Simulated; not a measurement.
# CH₆OSi: a torsion, relaxed point by point

Wanted for CH₆OSi: a torsion, relaxed point by point.

Method: the levels named in each step.

**1. The system as given**

Bond lengths: C1–O2 1.393 Å, O2–Si3 1.621 Å, C1–H4 1.091 Å, C1–H5 1.091 Å, C1–H6 1.096 Å, Si3–H7 1.469 Å, Si3–H8 1.452 Å, Si3–H9 1.465 Å. Angles: C1–O2–Si3 129.3°, O2–C1–H4 111.1°, O2–C1–H5 108.1°, O2–C1–H6 110.9°, H4–C1–H5 109.1°, H4–C1–H6 108.5°, H5–C1–H6 109.1°, O2–Si3–H7 111.1°, O2–Si3–H8 99.0°, O2–Si3–H9 111.5°, H7–Si3–H8 113.9°, H7–Si3–H9 107.4°, H8–Si3–H9 113.8°.

Coordinates:

```xyz
9

C     1.6632    0.1672    0.2660
O     0.4471    0.2845   -0.4025
Si   -1.0270   -0.2124    0.0517
H     1.9164   -0.8799    0.4384
H     2.4364    0.6241   -0.3538
H     1.6294    0.6808    1.2331
H    -1.0573   -1.6675    0.2517
H    -1.7835    0.2389   -1.1030
H    -1.4398    0.4125    1.3109
```

**2. A rough first relaxation, PBE-D4/def2-SVP**

This run stands in another session on the same molecule. It ended at:

```xyz
9

C     1.6685    0.1682    0.2689
O     0.4956    0.3452   -0.4998
Si   -1.0097   -0.1930    0.0169
H     1.8970   -0.9084    0.4521
H     2.5242    0.6068   -0.2845
H     1.6069    0.6770    1.2599
H    -1.0140   -1.6886    0.2242
H    -1.9770    0.1805   -1.0637
H    -1.4067    0.4605    1.3187
```

**3. Relaxation, PBE0-D4/def2-TZVPP**

This run stands in another session on the same molecule. It ended at:

```xyz
9

C     1.6526    0.1629    0.2737
O     0.4845    0.3395   -0.4924
Si   -0.9857   -0.1872    0.0140
H     1.8630   -0.8984    0.4471
H     2.4903    0.5953   -0.2744
H     1.5768    0.6660    1.2441
H    -0.9788   -1.6623    0.2243
H    -1.9518    0.1765   -1.0468
H    -1.3660    0.4560    1.3031
```

**4. Turn 0°, PBE0-D4/def2-TZVP**

Input file input.yaml:

```yaml
crystal:
  periodic: [false, false, false]
  atoms:
    - { symbol: C, position_ang: [1.65297306, 0.16291071, 0.27371904] }
    - { symbol: O, position_ang: [0.48431339, 0.33922607, -0.49197254] }
    - { symbol: Si, position_ang: [-0.98628085, -0.18739957, 0.01419977] }
    - { symbol: H, position_ang: [1.8636767, -0.8990434, 0.44722552] }
    - { symbol: H, position_ang: [2.49058819, 0.59592161, -0.27544003] }
    - { symbol: H, position_ang: [1.57730559, 0.66641584, 1.2448038] }
    - { symbol: H, position_ang: [-0.979278, -1.66290066, 0.22413411] }
    - { symbol: H, position_ang: [-1.95171424, 0.17684227, -1.04746619] }
    - { symbol: H, position_ang: [-1.36665384, 0.45628713, 1.30346652] }
basis:
  gaussian: { orbitals: def2-TZVP }
hamiltonian:
  xc: pbe0
  dispersion: d4
output:
  forces: true
```

Run with:

```
$ dft run input.yaml --threads 4 --pin off --max-ram 10240MiB --backend cpu --events-out ev --progress --plain --runs-dir out
```

The log of the run (excerpt; [...] marks lines left out):

```text
Warning: RAYON_NUM_THREADS=4 ignored (pool sized by the plan → 4); use --threads N
[...]
Functional definition: PBE0
[...]
863 factors; their error is unknown
[...]
mean field -11054.54125790 eV, -406.2468981906 hartree, gradient 3.5e-5 eV, S^2 0.000000; 0 other end points of the search recorded, 0 dependent functions left out
[...]
reference -11054.54128861 eV, -406.2468993193 hartree; 17, 17 occupied and 118, 118 virtual orbitals, 863 factors
Total energy: -11054.65008373 eV, -406.2508974660 hartree
Atom 0 at     1.652973     0.162911     0.273719 Å, force    -0.000209     0.000470    -0.001082 eV/Å
Atom 1 at     0.484313     0.339226    -0.491973 Å, force     0.000644    -0.000468     0.001200 eV/Å
Atom 2 at    -0.986281    -0.187400     0.014200 Å, force    -0.000604    -0.000048    -0.000150 eV/Å
Atom 3 at     1.863677    -0.899043     0.447226 Å, force     0.000020     0.000165     0.000138 eV/Å
Atom 4 at     2.490588     0.595922    -0.275440 Å, force    -0.000155    -0.000088     0.000153 eV/Å
Atom 5 at     1.577306     0.666416     1.244804 Å, force     0.000103    -0.000169    -0.000059 eV/Å
Atom 6 at    -0.979278    -1.662901     0.224134 Å, force     0.000041     0.000068    -0.000065 eV/Å
Atom 7 at    -1.951714     0.176842    -1.047466 Å, force     0.000106     0.000046    -0.000050 eV/Å
Atom 8 at    -1.366654     0.456287     1.303467 Å, force     0.000054     0.000024    -0.000085 eV/Å
Dipole moment:     0.142464    -0.060563     0.170057 e Å
```

Wall time 1.4 s (4 threads of Intel Xeon Platinum 8488C (Sapphire Rapids), shared host); peak memory 0.23 GiB.

The dihedral of atoms 3, 2, 1, 4 is held, and an outer optimiser relaxed the rest on the program's forces (PBE0-D4/def2-TZVP); its steps aren't shown.

**5. Turn 20°, PBE0-D4/def2-TZVP**

Input file input.yaml:

```yaml
crystal:
  periodic: [false, false, false]
  atoms:
    - { symbol: C, position_ang: [1.6524828, 0.17286537, 0.27975311] }
    - { symbol: O, position_ang: [0.49011449, 0.30366997, -0.50452244] }
    - { symbol: Si, position_ang: [-0.98517659, -0.20264858, 0.00717059] }
    - { symbol: H, position_ang: [2.05987631, -0.84185442, 0.21278889] }
    - { symbol: H, position_ang: [2.40236906, 0.87061105, -0.0975412] }
    - { symbol: H, position_ang: [1.46425099, 0.406943, 1.33475156] }
    - { symbol: H, position_ang: [-1.0250428, -1.68254107, 0.17848115] }
    - { symbol: H, position_ang: [-1.95602689, 0.21383454, -1.03021371] }
    - { symbol: H, position_ang: [-1.32135986, 0.41816193, 1.31973897] }
basis:
  gaussian: { orbitals: def2-TZVP }
hamiltonian:
  xc: pbe0
  dispersion: d4
output:
  forces: true
```

Run with:

```
$ dft run input.yaml --threads 4 --pin off --max-ram 10240MiB --backend cpu --events-out ev --progress --plain --runs-dir out
```

The log of the run (excerpt; [...] marks lines left out):

```text
Warning: RAYON_NUM_THREADS=4 ignored (pool sized by the plan → 4); use --threads N
[...]
[... 1 set-up line as earlier in the session ...]
[...]
863 factors; their error is unknown
[...]
mean field -11054.53628598 eV, -406.2467154758 hartree, gradient 3.5e-5 eV, S^2 0.000000; 0 other end points of the search recorded, 0 dependent functions left out
[...]
reference -11054.53631684 eV, -406.2467166100 hartree; 17, 17 occupied and 118, 118 virtual orbitals, 863 factors
[...]
Atom 4 at     2.402369     0.870611    -0.097541 Å, force     0.000116     0.000147     0.000177 eV/Å
Atom 5 at     1.464251     0.406943     1.334752 Å, force     0.000073     0.000225     0.000063 eV/Å
Atom 6 at    -1.025043    -1.682541     0.178481 Å, force     0.000241     0.000122     0.000079 eV/Å
Atom 7 at    -1.956027     0.213835    -1.030214 Å, force    -0.000135     0.000417     0.000272 eV/Å
Atom 8 at    -1.321360     0.418162     1.319739 Å, force    -0.000364     0.000251    -0.000124 eV/Å
Dipole moment:     0.142571    -0.049229     0.175677 e Å
```

Wall time 1.1 s (4 threads of Intel Xeon Platinum 8488C (Sapphire Rapids), shared host); peak memory 0.23 GiB.

**6. Turn 40°, PBE0-D4/def2-TZVP**

Input file input.yaml:

```yaml
crystal:
  periodic: [false, false, false]
  atoms:
    - { symbol: C, position_ang: [1.65403611, 0.17949873, 0.28320143] }
    - { symbol: O, position_ang: [0.49228639, 0.28431244, -0.50645582] }
    - { symbol: Si, position_ang: [-0.98634561, -0.21007385, 0.00436915] }
    - { symbol: H, position_ang: [2.24664839, -0.68755482, -0.02441447] }
    - { symbol: H, position_ang: [2.25838922, 1.07821038, 0.14043093] }
    - { symbol: H, position_ang: [1.42657933, 0.08705814, 1.35231266] }
    - { symbol: H, position_ang: [-1.04934421, -1.69098268, 0.15836629] }
    - { symbol: H, position_ang: [-1.95597155, 0.23101271, -1.02416959] }
    - { symbol: H, position_ang: [-1.30971845, 0.39829791, 1.32586073] }
basis:
  gaussian: { orbitals: def2-TZVP }
hamiltonian:
  xc: pbe0
  dispersion: d4
output:
  forces: true
```

Run with:

```
$ dft run input.yaml --threads 4 --pin off --max-ram 10240MiB --backend cpu --events-out ev --progress --plain --runs-dir out
```

The log of the run (excerpt; [...] marks lines left out):

```text
Warning: RAYON_NUM_THREADS=4 ignored (pool sized by the plan → 4); use --threads N
[...]
[... 1 set-up line as earlier in the session ...]
[...]
863 factors; their error is unknown
[...]
mean field -11054.52411154 eV, -406.2462680734 hartree, gradient 3.8e-5 eV, S^2 0.000000; 0 other end points of the search recorded, 0 dependent functions left out
[...]
reference -11054.52414233 eV, -406.2462692051 hartree; 17, 17 occupied and 118, 118 virtual orbitals, 863 factors
[...]
Atom 4 at     2.258389     1.078210     0.140431 Å, force    -0.000717     0.000351     0.000284 eV/Å
Atom 5 at     1.426579     0.087058     1.352313 Å, force    -0.000550     0.000330    -0.000075 eV/Å
Atom 6 at    -1.049344    -1.690983     0.158366 Å, force    -0.000130    -0.000053     0.000198 eV/Å
Atom 7 at    -1.955972     0.231013    -1.024170 Å, force     0.000018    -0.000057    -0.000091 eV/Å
Atom 8 at    -1.309718     0.398298     1.325861 Å, force    -0.000099    -0.000318     0.000152 eV/Å
Dipole moment:     0.146106    -0.043107     0.179331 e Å
```

It took 1.1 s on 4 threads of Intel Xeon Platinum 8488C (Sapphire Rapids), shared host; peak memory 0.23 GiB.

**7. Turn 60°, PBE0-D4/def2-TZVP**

Input file input.yaml:

```yaml
crystal:
  periodic: [false, false, false]
  atoms:
    - { symbol: C, position_ang: [1.65547328, 0.17204394, 0.27866224] }
    - { symbol: O, position_ang: [0.48189641, 0.33820672, -0.48367964] }
    - { symbol: Si, position_ang: [-0.98975206, -0.18860301, 0.01392611] }
    - { symbol: H, position_ang: [2.3839732, -0.40795487, -0.29396481] }
    - { symbol: H, position_ang: [2.0865871, 1.15089758, 0.50456075] }
    - { symbol: H, position_ang: [1.47368142, -0.34866588, 1.22697137] }
    - { symbol: H, position_ang: [-0.98588094, -1.66226109, 0.23540576] }
    - { symbol: H, position_ang: [-1.9465097, 0.16687196, -1.0587753] }
    - { symbol: H, position_ang: [-1.38822264, 0.45910184, 1.29552067] }
basis:
  gaussian: { orbitals: def2-TZVP }
hamiltonian:
  xc: pbe0
  dispersion: d4
output:
  forces: true
```

Run with:

```
$ dft run input.yaml --threads 4 --pin off --max-ram 10240MiB --backend cpu --events-out ev --progress --plain --runs-dir out
```

The log of the run (excerpt; [...] marks lines left out):

```text
Warning: RAYON_NUM_THREADS=4 ignored (pool sized by the plan → 4); use --threads N
[...]
[... 1 set-up line as earlier in the session ...]
[...]
863 factors; their error is unknown
[...]
mean field -11054.51597374 eV, -406.2459690149 hartree, gradient 3.7e-5 eV, S^2 0.000000; 0 other end points of the search recorded, 0 dependent functions left out
[...]
reference -11054.51600431 eV, -406.2459701383 hartree; 17, 17 occupied and 118, 118 virtual orbitals, 863 factors
[...]
Atom 4 at     2.086587     1.150898     0.504561 Å, force     0.000406     0.000171     0.000058 eV/Å
Atom 5 at     1.473681    -0.348666     1.226971 Å, force     0.000082     0.000288    -0.000036 eV/Å
Atom 6 at    -0.985881    -1.662261     0.235406 Å, force    -0.000420    -0.000129    -0.000435 eV/Å
Atom 7 at    -1.946510     0.166872    -1.058775 Å, force     0.000132    -0.000582    -0.000262 eV/Å
Atom 8 at    -1.388223     0.459102     1.295521 Å, force     0.000451    -0.000035     0.000010 eV/Å
Dipole moment:     0.151551    -0.059572     0.173453 e Å
```

Run time: 0.91 s. Hardware: 4 threads of Intel Xeon Platinum 8488C (Sapphire Rapids), shared host; peak memory 0.23 GiB.

**8. Turn 80°, PBE0-D4/def2-TZVP**

Input file input.yaml:

```yaml
crystal:
  periodic: [false, false, false]
  atoms:
    - { symbol: C, position_ang: [1.65657095, 0.16543679, 0.27569495] }
    - { symbol: O, position_ang: [0.47377501, 0.3855072, -0.45713905] }
    - { symbol: Si, position_ang: [-0.99330206, -0.16945975, 0.02403907] }
    - { symbol: H, position_ang: [2.47060307, -0.03999115, -0.4228899] }
    - { symbol: H, position_ang: [1.91154543, 1.05099778, 0.86572785] }
    - { symbol: H, position_ang: [1.57105988, -0.69129274, 0.95589051] }
    - { symbol: H, position_ang: [-0.92857918, -1.63128965, 0.30670031] }
    - { symbol: H, position_ang: [-1.93254617, 0.10574686, -1.08713233] }
    - { symbol: H, position_ang: [-1.46060659, 0.51269463, 1.2638309] }
basis:
  gaussian: { orbitals: def2-TZVP }
hamiltonian:
  xc: pbe0
  dispersion: d4
output:
  forces: true
```

Run with:

```
$ dft run input.yaml --threads 4 --pin off --max-ram 10240MiB --backend cpu --events-out ev --progress --plain --runs-dir out
```

The log of the run (excerpt; [...] marks lines left out):

```text
Warning: RAYON_NUM_THREADS=4 ignored (pool sized by the plan → 4); use --threads N
[...]
[... 1 set-up line as earlier in the session ...]
[...]
863 factors; their error is unknown
[...]
mean field -11054.52452643 eV, -406.2462833205 hartree, gradient 3.8e-5 eV, S^2 0.000000; 0 other end points of the search recorded, 0 dependent functions left out
[...]
reference -11054.52455723 eV, -406.2462844523 hartree; 17, 17 occupied and 118, 118 virtual orbitals, 863 factors
[...]
Atom 4 at     1.911545     1.050998     0.865728 Å, force    -0.001141    -0.000388    -0.000060 eV/Å
Atom 5 at     1.571060    -0.691293     0.955891 Å, force     0.000608    -0.000675     0.000143 eV/Å
Atom 6 at    -0.928579    -1.631290     0.306700 Å, force     0.000603     0.000073     0.000182 eV/Å
Atom 7 at    -1.932546     0.105747    -1.087132 Å, force    -0.000091     0.000623     0.000228 eV/Å
Atom 8 at    -1.460607     0.512695     1.263831 Å, force    -0.000547    -0.000030    -0.000169 eV/Å
Dipole moment:     0.151312    -0.074025     0.164467 e Å
```

Run time: 0.99 s. Hardware: 4 threads of Intel Xeon Platinum 8488C (Sapphire Rapids), shared host; peak memory 0.23 GiB.

**9. Turn 100°, PBE0-D4/def2-TZVP**

Input file input.yaml:

```yaml
crystal:
  periodic: [false, false, false]
  atoms:
    - { symbol: C, position_ang: [1.65238547, 0.17033516, 0.27967617] }
    - { symbol: O, position_ang: [0.47803764, 0.37066048, -0.47143283] }
    - { symbol: Si, position_ang: [-0.98994868, -0.17580902, 0.01971778] }
    - { symbol: H, position_ang: [2.51093085, 0.30248009, -0.38114597] }
    - { symbol: H, position_ang: [1.72462666, 0.89343303, 1.0993389] }
    - { symbol: H, position_ang: [1.69937696, -0.84109439, 0.70224359] }
    - { symbol: H, position_ang: [-0.93738004, -1.64162366, 0.28408779] }
    - { symbol: H, position_ang: [-1.93844653, 0.12184969, -1.0775088] }
    - { symbol: H, position_ang: [-1.43122839, 0.49875597, 1.27320868] }
basis:
  gaussian: { orbitals: def2-TZVP }
hamiltonian:
  xc: pbe0
  dispersion: d4
output:
  forces: true
```

Run with:

```
$ dft run input.yaml --threads 4 --pin off --max-ram 10240MiB --backend cpu --events-out ev --progress --plain --runs-dir out
```

The log of the run (excerpt; [...] marks lines left out):

```text
Warning: RAYON_NUM_THREADS=4 ignored (pool sized by the plan → 4); use --threads N
[...]
[... 1 set-up line as earlier in the session ...]
[...]
863 factors; their error is unknown
[...]
mean field -11054.53660901 eV, -406.2467273470 hartree, gradient 3.4e-5 eV, S^2 0.000000; 0 other end points of the search recorded, 0 dependent functions left out
[...]
reference -11054.53663986 eV, -406.2467284807 hartree; 17, 17 occupied and 118, 118 virtual orbitals, 863 factors
[...]
Atom 4 at     1.724627     0.893433     1.099339 Å, force    -0.000282     0.000211    -0.000058 eV/Å
Atom 5 at     1.699377    -0.841094     0.702244 Å, force     0.000100     0.000280     0.000348 eV/Å
Atom 6 at    -0.937380    -1.641624     0.284088 Å, force     0.000021    -0.000058    -0.000146 eV/Å
Atom 7 at    -1.938447     0.121850    -1.077509 Å, force     0.000058    -0.000043    -0.000029 eV/Å
Atom 8 at    -1.431228     0.498756     1.273209 Å, force     0.000014    -0.000019     0.000003 eV/Å
Dipole moment:     0.145543    -0.068389     0.166561 e Å
```

Wall time 0.91 s (4 threads of Intel Xeon Platinum 8488C (Sapphire Rapids), shared host); peak memory 0.23 GiB.

**10. Turn 0°, wB97M-V/def2-TZVPP**

Input file input.yaml:

```yaml
crystal:
  periodic: [false, false, false]
  atoms:
    - { symbol: C, position_ang: [1.65297306, 0.16291071, 0.27371904] }
    - { symbol: O, position_ang: [0.48431339, 0.33922607, -0.49197254] }
    - { symbol: Si, position_ang: [-0.98628085, -0.18739957, 0.01419977] }
    - { symbol: H, position_ang: [1.8636767, -0.8990434, 0.44722552] }
    - { symbol: H, position_ang: [2.49058819, 0.59592161, -0.27544003] }
    - { symbol: H, position_ang: [1.57730559, 0.66641584, 1.2448038] }
    - { symbol: H, position_ang: [-0.979278, -1.66290066, 0.22413411] }
    - { symbol: H, position_ang: [-1.95171424, 0.17684227, -1.04746619] }
    - { symbol: H, position_ang: [-1.36665384, 0.45628713, 1.30346652] }
basis:
  gaussian: { orbitals: def2-TZVPP }
hamiltonian:
  xc: { name: wB97M-V }
```

Run with:

```
$ dft run input.yaml --threads 4 --pin off --max-ram 10240MiB --backend cpu --events-out ev --progress --plain --runs-dir out
```

The log of the run (excerpt; [...] marks lines left out):

```text
Warning: RAYON_NUM_THREADS=4 ignored (pool sized by the plan → 4); use --threads N
[...]
Functional definition: wB97M-V
[...]
  gx(w, u) = 1 - cx + cx01*u + cx10*w
  gss(w, u) = css00 + css04*u^4 + css10*w + css20*w^2 + css43*w^4*u^3
  gos(w, u) = cos00 + cos10*w + (cos20 + cos21*u)*w^2 + (cos60 + cos61*u)*w^6
[...]
      + integral(e_c_pw_mod_opposite_spin*gos(b97_w_opposite, b97_u_opposite)) + vv10(b, c)
976 factors; their error is unknown
244 factors; integrals over basis functions are off by at most 1.2e-5 eV
[...]
mean field -11059.45821412 eV, -406.4275929989 hartree, gradient 7.0e-5 eV, S^2 0.000000; 0 other end points of the search recorded, 0 dependent functions left out
reference -11059.45826331 eV, -406.4275948065 hartree; 17, 17 occupied and 171, 171 virtual orbitals, 976 factors
Total energy: -11059.45826331 eV, -406.4275948065 hartree
```

Wall time 3.5 s (4 threads of Intel Xeon Platinum 8488C (Sapphire Rapids), shared host); peak memory 0.49 GiB.

**11. Turn 20°, wB97M-V/def2-TZVPP**

Input file input.yaml:

```yaml
crystal:
  periodic: [false, false, false]
  atoms:
    - { symbol: C, position_ang: [1.6524828, 0.17286537, 0.27975311] }
    - { symbol: O, position_ang: [0.49011449, 0.30366997, -0.50452244] }
    - { symbol: Si, position_ang: [-0.98517659, -0.20264858, 0.00717059] }
    - { symbol: H, position_ang: [2.05987631, -0.84185442, 0.21278889] }
    - { symbol: H, position_ang: [2.40236906, 0.87061105, -0.0975412] }
    - { symbol: H, position_ang: [1.46425099, 0.406943, 1.33475156] }
    - { symbol: H, position_ang: [-1.0250428, -1.68254107, 0.17848115] }
    - { symbol: H, position_ang: [-1.95602689, 0.21383454, -1.03021371] }
    - { symbol: H, position_ang: [-1.32135986, 0.41816193, 1.31973897] }
basis:
  gaussian: { orbitals: def2-TZVPP }
hamiltonian:
  xc: { name: wB97M-V }
```

Run with:

```
$ dft run input.yaml --threads 4 --pin off --max-ram 10240MiB --backend cpu --events-out ev --progress --plain --runs-dir out
```

The log of the run (excerpt; [...] marks lines left out):

```text
Warning: RAYON_NUM_THREADS=4 ignored (pool sized by the plan → 4); use --threads N
[...]
[... 1 set-up line as earlier in the session ...]
[...]
  gx(w, u) = 1 - cx + cx01*u + cx10*w
  gss(w, u) = css00 + css04*u^4 + css10*w + css20*w^2 + css43*w^4*u^3
  gos(w, u) = cos00 + cos10*w + (cos20 + cos21*u)*w^2 + (cos60 + cos61*u)*w^6
[...]
      + integral(e_c_pw_mod_opposite_spin*gos(b97_w_opposite, b97_u_opposite)) + vv10(b, c)
976 factors; their error is unknown
244 factors; integrals over basis functions are off by at most 1.3e-5 eV
[...]
mean field -11059.45286763 eV, -406.4273965189 hartree, gradient 6.4e-5 eV, S^2 0.000000; 0 other end points of the search recorded, 0 dependent functions left out
reference -11059.45291664 eV, -406.4273983199 hartree; 17, 17 occupied and 171, 171 virtual orbitals, 976 factors
Total energy: -11059.45291664 eV, -406.4273983199 hartree
```

It took 2.9 s on 4 threads of Intel Xeon Platinum 8488C (Sapphire Rapids), shared host; peak memory 0.49 GiB.

**12. Turn 40°, wB97M-V/def2-TZVPP**

Input file input.yaml:

```yaml
crystal:
  periodic: [false, false, false]
  atoms:
    - { symbol: C, position_ang: [1.65403611, 0.17949873, 0.28320143] }
    - { symbol: O, position_ang: [0.49228639, 0.28431244, -0.50645582] }
    - { symbol: Si, position_ang: [-0.98634561, -0.21007385, 0.00436915] }
    - { symbol: H, position_ang: [2.24664839, -0.68755482, -0.02441447] }
    - { symbol: H, position_ang: [2.25838922, 1.07821038, 0.14043093] }
    - { symbol: H, position_ang: [1.42657933, 0.08705814, 1.35231266] }
    - { symbol: H, position_ang: [-1.04934421, -1.69098268, 0.15836629] }
    - { symbol: H, position_ang: [-1.95597155, 0.23101271, -1.02416959] }
    - { symbol: H, position_ang: [-1.30971845, 0.39829791, 1.32586073] }
basis:
  gaussian: { orbitals: def2-TZVPP }
hamiltonian:
  xc: { name: wB97M-V }
```

Run with:

```
$ dft run input.yaml --threads 4 --pin off --max-ram 10240MiB --backend cpu --events-out ev --progress --plain --runs-dir out
```

The log of the run (excerpt; [...] marks lines left out):

```text
Warning: RAYON_NUM_THREADS=4 ignored (pool sized by the plan → 4); use --threads N
[...]
[... 1 set-up line as earlier in the session ...]
[...]
  gx(w, u) = 1 - cx + cx01*u + cx10*w
  gss(w, u) = css00 + css04*u^4 + css10*w + css20*w^2 + css43*w^4*u^3
  gos(w, u) = cos00 + cos10*w + (cos20 + cos21*u)*w^2 + (cos60 + cos61*u)*w^6
[...]
      + integral(e_c_pw_mod_opposite_spin*gos(b97_w_opposite, b97_u_opposite)) + vv10(b, c)
976 factors; their error is unknown
244 factors; integrals over basis functions are off by at most 1.2e-5 eV
[...]
mean field -11059.44003176 eV, -406.4269248096 hartree, gradient 6.0e-5 eV, S^2 0.000000; 0 other end points of the search recorded, 0 dependent functions left out
reference -11059.44008071 eV, -406.4269266084 hartree; 17, 17 occupied and 171, 171 virtual orbitals, 976 factors
Total energy: -11059.44008071 eV, -406.4269266084 hartree
```

It took 3 s on 4 threads of Intel Xeon Platinum 8488C (Sapphire Rapids), shared host; peak memory 0.49 GiB.

(Continued in part 2 of 3.)
